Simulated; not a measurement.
Consider the formal loss of a carbene: `FCC=C=S` → `C=C=S` + `[CH]F`.

Calculated with an electronic-structure code (gas phase, PBE0-D4/def2-TZVP geometries, no zero-point term in ΔE). CCSD(T)/CBS adds triple-zeta CCSD(T) − MP2 to the extrapolated MP2 energy (def2 sets, frozen cores). This one scheme is used for every species. Each species was taken in one conformer, which may not be the lowest.

| species | CCSD(T)/def2-SVP energy (Eh) |
| --- | --- |
| `FCC=C=S` | -612.72756 |
| `C=C=S` | -474.61923 |
| `[CH]F` | -137.96749 |

Work out ΔE.

ΔE = (-474.61923) + (-137.96749) − (-612.72756) = 0.14084 Eh = +3.83 eV. CCSD(T)/CBS gives +3.86 eV.

Largest T1 diagnostic among the species: 0.018.

In def2-TZVPP, CCSD(T) changes the Hartree–Fock value by +0.41 eV (the triples alone add +0.03 eV) and MP2 changes it by +0.72 eV. From r2SCAN to r2SCAN0 (25 % exact exchange), in def2-TZVPP and without D4, ΔE moves by +0.04 eV.

Wall-clock times of runs on species here: PBE0-D4/def2-TZVP vibrational analysis (3 runs), 5.5 s to 1.7 min each. They ran on 2 to 4 threads of Arm Neoverse V1 or Intel Xeon Platinum 8488C (where recorded). Some shared hosts; development build.
